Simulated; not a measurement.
Program: an electronic-structure code.

Input file:

```yaml
crystal:
  periodic: [false, false, false]
  atoms:
    - { symbol: "N", position_ang: [0.083477, 1.186486, 0.457168] }
    - { symbol: C, position_ang: [-0.049209, 0.184672, -0.263654] }
    - { symbol: C, position_ang: [0.050569, -1.184311, 0.060752] }
    - { symbol: O, position_ang: [0.0166, -2.285383, -0.209952] }
    - { symbol: H, position_ang: [-0.051537, 2.024836, -0.085615] }
magnetization:
  spin_polarized: true
  initial_magnetization: 1
basis:
  gaussian: { orbitals: "6-31G*" }
hamiltonian:
  xc: hf
md:
  timestep: 0.5
  n_steps: 25
  ensemble: nvt_langevin
  temperature: 500.0
  initial_velocities: maxwell_boltzmann
  seed: 568130
  friction: 0.001
scf:
  lower_state_search: "off"
```

Run as:

```bash
$ dft run input.yaml --threads 1 --pin off --max-ram 2048MiB --backend cpu --events-out ev --progress --plain --runs-dir out
```

Q: Does this input run?

A: The input was rejected before any iteration.

```
Error: a molecule whose nuclei and cores have a total charge of 28 cannot have a net charge of 0 together with 1 unpaired electrons
```

Cost: the run behind this (5 atoms in its input) lasted 0.03 s of wall time on one thread of Arm Neoverse V1. The host was shared with other jobs. The program was a development build.
